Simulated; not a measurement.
System: antifluorite Na2Se. Method: RPBE (plane waves, PAW).

Run with plane-wave cutoff 520 eV, 8×8×8 k mesh, Fermi–Dirac smearing 0.01 eV, scalar-relativistic PAW data made under PBE.

Pressure at four volumes; x = ln(V/28.167 Å³). One pressure is withheld.

| V (Å³/atom) | x | P (GPa) |
|---|---|---|
| 26.477 | -0.0619 | ? |
| 27.041 | -0.0408 | 0.950 |
| 28.167 | 0.0000 | -0.007 |
| 29.857 | 0.0583 | -1.116 |

Q: Pass a parabola P(x) through the three rows shown, estimate the bulk modulus and its pressure derivative near zero pressure, and predict the withheld pressure.

A: Slopes between the rows: (-0.007 − (0.950))/(0.0000 − (-0.0408)) = -23.46 and (-1.116 − (-0.007))/(0.0583 − (0.0000)) = -19.02 GPa. Their difference over the span 0.0991 is c = 4.44/0.0991 = 44.8 GPa, so P(x) = 0.950 + (-23.46)(x − (-0.0408)) + 44.8 (x − (-0.0408))(x − (0.0000)). At the middle row B = −dP/dx = −[-23.46 + 44.8 × 0.0408] = 21.6 GPa, and B′ = dB/dP = 2c/B = 4.1. At x = -0.0619 the parabola gives 1.504 GPa; the run gives 1.508 GPa. The Birch–Murnaghan fit to the energies at all volumes has B0 = 21.5 GPa and B′ = 4.2.

Note: the volume lies 7 % above that of the published cell.

The program is an electronic-structure code.
